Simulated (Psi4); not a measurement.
# C2H2F2 (SMILES F/C=C\F): wB97X-D/pcseg-3 (density fitting, sweep point 4)

What is the vertical ionisation energy of C2H2F2 at wB97X-D/pcseg-3 (density fitting, sweep point 4)? 

Program for the calculation: Psi4 1.11.

## 1. The system as given

C2H2F2: 6 atoms, total charge 0, spin state singlet. As SMILES, `F/C=C\F`. The coordinates come from a GFN2-xTB relaxation.

Bond lengths: F1–C2 1.335 Å, C2–C3 1.321 Å, C3–F4 1.335 Å, C2–H5 1.079 Å, C3–H6 1.078 Å. Angles: F1–C2–C3 123.7°, C2–C3–F4 123.7°, F1–C2–H5 113.2°, C3–C2–H5 123.0°, C2–C3–H6 123.2°, F4–C3–H6 113.1°.

## 2. A single-point energy at wB97X-D/pcseg-3 (density fitting, sweep point 4)

File job.inp:

```
memory 1600 mb

molecule {
  0 1
  F      0.192360    -0.836360    -1.520840
  C      0.405210     0.027280    -0.525710
  C     -0.327390     0.076410     0.572410
  F     -1.362570    -0.733090     0.808990
  H      1.239650     0.687180    -0.705780
  H     -0.147270     0.778580     1.370930
  symmetry c1
}

set globals {
  puream true
  scf_type df
  dft_radial_points 99
  dft_spherical_points 590
}

energy_value, wavefunction = energy('wb97x-d/pcseg-3', return_wfn=True)
```

Launch:

```sh
psi4 -i job.inp -o job.out -n 1
```

job.out:

```text
[...]
  Running in c1 symmetry.
[...]
  Nuclear repulsion =  113.607617687594839
[...]
  Multiplicity = 1
[...]
  Nalpha       = 16
  Nbeta        = 16
[...]
    Number of basis functions: 306
[...]
   @DF-RKS iter   1:  -277.03039530114023   -5.35360e-01   1.43216e-03 ADIIS/DIIS
[...]
   @DF-RKS iter   7:  -277.10831284611453   -1.26291e-07   2.00298e-07 DIIS
[...]
    Orbital Energies [Eh]
    ---------------------
    Doubly Occupied:
       1A    -24.832338     2A    -24.832096     3A    -10.381182
       4A    -10.380157     5A     -1.351193     6A     -1.339169
       7A     -0.888493     8A     -0.727220     9A     -0.656047
      10A     -0.644440    11A     -0.584234    12A     -0.583054
      13A     -0.553281    14A     -0.503609    15A     -0.472242
      16A     -0.351837
[...]
  @DF-RKS Final Energy:  -277.10831284611453
   => Energetics <=
    Nuclear Repulsion Energy =            113.6076176875948391
    One-Electron Energy =                -607.7203546883114313
    Two-Electron Energy =                 239.7931178952600817
    DFT Exchange-Correlation Energy =     -22.7877978781286217
    Empirical Dispersion Energy =          -0.0008958625294023
    VV10 Nonlocal Energy =                  0.0000000000000000
    Total Energy =                       -277.1083128461145293
[...]
 Multipole Moments:
 ------------------------------------------------------------------------------------
     Multipole            Electronic (a.u.)      Nuclear  (a.u.)        Total (a.u.)
 ------------------------------------------------------------------------------------
 L = 1.  Multiply by 2.5417464519 to convert [e a0] to [Debye]
 Dipole X            :         -1.6220759            2.1242819            0.5022060
 Dipole Y            :         -2.1766849            2.8496707            0.6729858
 Dipole Z            :         -0.9883578            1.2928243            0.3044665
 Magnitude           :                                                    0.8932080
[...]
```

Run time: 50 s. Hardware: 1 thread of Intel Xeon Platinum 8259CL at 2.50GHz (Skylake/Cascade Lake), shared host; peak memory 1.3 GiB.

## 3. The doublet cation, same level

File input.inp:

```
memory 1.6 GB

molecule mol {
  1 2
  F      0.192360    -0.836360    -1.520840
  C      0.405210     0.027280    -0.525710
  C     -0.327390     0.076410     0.572410
  F     -1.362570    -0.733090     0.808990
  H      1.239650     0.687180    -0.705780
  H     -0.147270     0.778580     1.370930
  units angstrom
  symmetry c1
}

set basis pcseg-3
set reference uks
set puream true
set scf_type df
set dft_radial_points 99
set dft_spherical_points 590
set maxiter 150

energy_value = energy('wb97x-d')
```

Launch:

```sh
psi4 -n 1 input.inp input.out
```

input.out:

```text
[...]
  Running in c1 symmetry.
[...]
  Nuclear repulsion =  113.607617687594839
[...]
  Multiplicity = 2
[...]
  Nalpha       = 16
  Nbeta        = 15
[...]
    Number of basis functions: 306
[...]
   @DF-UKS iter   1:  -276.69622730628367   -2.01192e-01   8.59737e-04 ADIIS/DIIS
[...]
   @DF-UKS iter   9:  -276.72845406012271   -2.35517e-08   2.86203e-07 DIIS
[...]
   @S^2 Observed:                7.524048985E-01
[...]
    Orbital Energies [Eh]
    ---------------------
    Alpha Occupied:
       1A    -25.138629     2A    -25.138436     3A    -10.726159
       4A    -10.725103     5A     -1.647722     6A     -1.634048
       7A     -1.228821     8A     -1.020713     9A     -0.953212
      10A     -0.943536    11A     -0.890842    12A     -0.871119
      13A     -0.850039    14A     -0.789781    15A     -0.765170
      16A     -0.684602
    Alpha Virtual:
      17A     -0.236287    18A     -0.162523    19A     -0.102426
      20A     -0.072303    21A     -0.055676    22A     -0.043701
      23A     -0.037678    24A     -0.005614    25A      0.003855
[...]
  @DF-UKS Final Energy:  -276.72845406012271
   => Energetics <=
    Nuclear Repulsion Energy =            113.6076176875948391
    One-Electron Energy =                -598.1041301121820197
    Two-Electron Energy =                 230.3441581026439735
    DFT Exchange-Correlation Energy =     -22.5752038756500895
    Empirical Dispersion Energy =          -0.0008958625294023
    VV10 Nonlocal Energy =                  0.0000000000000000
    Total Energy =                       -276.7284540601227150
[...]
 Multipole Moments:
 ------------------------------------------------------------------------------------
     Multipole            Electronic (a.u.)      Nuclear  (a.u.)        Total (a.u.)
 ------------------------------------------------------------------------------------
 L = 1.  Multiply by 2.5417464519 to convert [e a0] to [Debye]
 Dipole X            :         -1.1409397            2.1242819            0.9833422
 Dipole Y            :         -1.5314852            2.8496707            1.3181855
 Dipole Z            :         -0.6955758            1.2928243            0.5972484
 Magnitude           :                                                    1.7496516
[...]
```

It took 97 s on 1 thread of Intel Xeon Platinum 8259CL at 2.50GHz (Skylake/Cascade Lake), shared host; peak memory 1.3 GiB.

## 4. Summary of results

Level: wB97X-D/pcseg-3 (density fitting, sweep point 4).

| quantity | value |
| --- | --- |
| singlet C2H2F2: total energy | -277.10831 Eh |
| singlet C2H2F2: dipole moment | 2.27 D |
| singlet C2H2F2: HOMO energy | -9.57 eV |
| singlet C2H2F2: LUMO energy | 1.81 eV |
| singlet C2H2F2: HOMO–LUMO gap | 11.38 eV |
| singlet C2H2F2: dispersion energy | -2.35 kJ/mol |
| doublet cation: total energy | -276.72845 Eh |
| doublet cation: HOMO energy (highest over α and β) | -18.63 eV |
| doublet cation: LUMO energy (lowest over α and β) | -11.10 eV |
| doublet cation: dispersion energy | -2.35 kJ/mol |
| doublet cation: ⟨S²⟩ | 0.752 |
| vertical ionisation energy (to the doublet cation) | 10.336 eV |

What this shows: The vertical ionisation energy comes to 10.34 eV (997 kJ/mol). −ε(HOMO) before ionisation, 9.57 eV, is 0.76 eV below this ionisation energy.
